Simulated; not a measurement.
Molecule: C3H5O3, net charge 0, doublet state. It need not be the lowest isomer of its formula. 
Structure (B3LYP-D3(BJ)/def2-TZVP minimum search):
```xyz
11

C      2.3673    -0.0151     0.0741
O      1.1501    -0.5067     0.4539
C      0.0464     0.0785    -0.0667
O      0.0374     0.9848    -0.8537
O     -1.0112    -0.5382     0.4551
C     -2.2832    -0.0426     0.0064
H      3.1959    -0.5857     0.4527
H      2.4043     0.7361    -0.6960
H     -3.0242    -0.6455     0.5224
H     -2.3762    -0.1589    -1.0724
H     -2.3936     1.0090     0.2673
```
Charge 0, spin multiplicity 2.


Wanted: enthalpy of formation at 298 K (from the atomisation energy, B3LYP-D3(BJ)/def2-TZVP harmonic zero-point and thermal terms from the program, and the atoms' enthalpies of formation in the G2/97 table; no spin-orbit terms, and no core term in the frozen-core levels), in kcal/mol. Correlated levels leave the core frozen unless marked. UHF or UKS for open shells. No spin-orbit coupling. No relativistic terms. The coupled-cluster limit lacks core correlation, which all-electron functionals hold. CBS(X,Y): correlation extrapolated as X^-3; Hartree-Fock from the larger set. The bracket is a focal-point correction in the basis named.

| level | program | enthalpy of formation at 298 K (kcal/mol) |
|---|---|---|
| PBE/def2-TZVPD | unnamed code | -128.9 |

Question: Estimate the value at RI-MP2/CBS(cc-pVTZ,cc-pVQZ)+[CCSD(T)-MP2]/cc-pVTZ as computed with an electronic-structure code.

Answer: -87.8 kcal/mol
